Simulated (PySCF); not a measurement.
# Highest orbital energy against ionisation energy along the alkali metals

Calculated with PySCF 2.14, no spin-orbit coupling. Each cell gives −ε(HOMO) / ΔSCF in eV; NIST values include spin-orbit coupling, (s) semi-empirical, (t) theoretical.

```
                         species            UHF            LDA            PBE           PBE0         r2SCAN  NIST (lowest levels)
Li (ANO-RCC-VTZP, spin-free X2C)  5.343 / 5.342  3.157 / 5.465  3.223 / 5.583  3.830 / 5.567  3.273 / 5.386                 5.392
 K (ANO-RCC-VTZP, spin-free X2C)  4.032 / 4.022  2.624 / 4.550  2.538 / 4.464  2.995 / 4.392  2.601 / 4.263                 4.341
Rb (ANO-RCC-VTZP, spin-free X2C)  3.817 / 3.802  2.551 / 4.405  2.437 / 4.290  2.867 / 4.207  2.492 / 4.090                 4.177
Cs (ANO-RCC-VTZP, spin-free X2C)  3.495 / 3.478  2.402 / 4.106  2.274 / 3.980  2.665 / 3.895  2.332 / 3.773                 3.894
Fr (ANO-RCC-VTZP, spin-free X2C)  3.603 / 3.575  2.570 / 4.251  2.403 / 4.114  2.789 / 4.027  2.453 / 3.912                 4.073
```

**Question.** How far is −ε(HOMO) from ΔSCF on average for each method, and why?

**Answer.** UHF 0.01 eV; LDA -1.89 eV; PBE -1.91 eV; PBE0 -1.39 eV; r2SCAN -1.65 eV. Hartree-Fock orbital energies lack relaxation and so exceed the ΔSCF value; semilocal functionals have convex E(N) from self-interaction, so their HOMO lies far too high; exact exchange moves hybrids part of the way back.
